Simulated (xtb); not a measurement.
xtb input (GFN2-xTB):

```bash
xtb mol.xyz --gfn 2 --ohess tight --chrg 0 --uhf 1
```
mol.xyz:
```
9

C      0.86576383    -0.37686452     0.05584230
C     -0.31303323     0.53046588     0.11453819
N     -1.68739287    -0.08886130     0.10491907
H      1.80540339     0.22227619     0.12461149
H      0.83761680    -1.00997358     0.96093793
H      0.86644900    -0.98935373    -0.77921441
H     -0.29828647     1.21032553    -0.80678084
H     -0.33263508     1.21879806     0.98525302
H     -1.70915254    -0.72757100    -0.68435277
```

End of the output:

```
normal termination of xtb
    298.15    0.543495E-02    0.811831E-01    0.309505E-01    0.502326E-01
   ------------------------------------------------------------------------

         :::::::::::::::::::::::::::::::::::::::::::::::::::::
         ::                  THERMODYNAMIC                  ::
         :::::::::::::::::::::::::::::::::::::::::::::::::::::
         :: total free energy         -10.112798568339 Eh   ::
         ::.................................................::
         :: total energy              -10.163031146542 Eh   ::
         :: zero point energy           0.075748100989 Eh   ::
         :: G(RRHO) w/o ZPVE           -0.025515522786 Eh   ::
         :: G(RRHO) contrib.            0.050232578203 Eh   ::
         :::::::::::::::::::::::::::::::::::::::::::::::::::::

optimized geometry written to: xtbopt.xyz

           -------------------------------------------------
          | TOTAL ENERGY              -10.163031146542 Eh   |
          | TOTAL ENTHALPY            -10.081848092419 Eh   |
          | TOTAL FREE ENERGY         -10.112798568339 Eh   |
          | GRADIENT NORM               0.000600673522 Eh/α |
          | HOMO-LUMO GAP              12.303776306853 eV   |
           -------------------------------------------------

------------------------------------------------------------------------
------------------------------------------------------------------------
 total:
 SCF:
 ANC optimizer:
 analytical hessian:
```
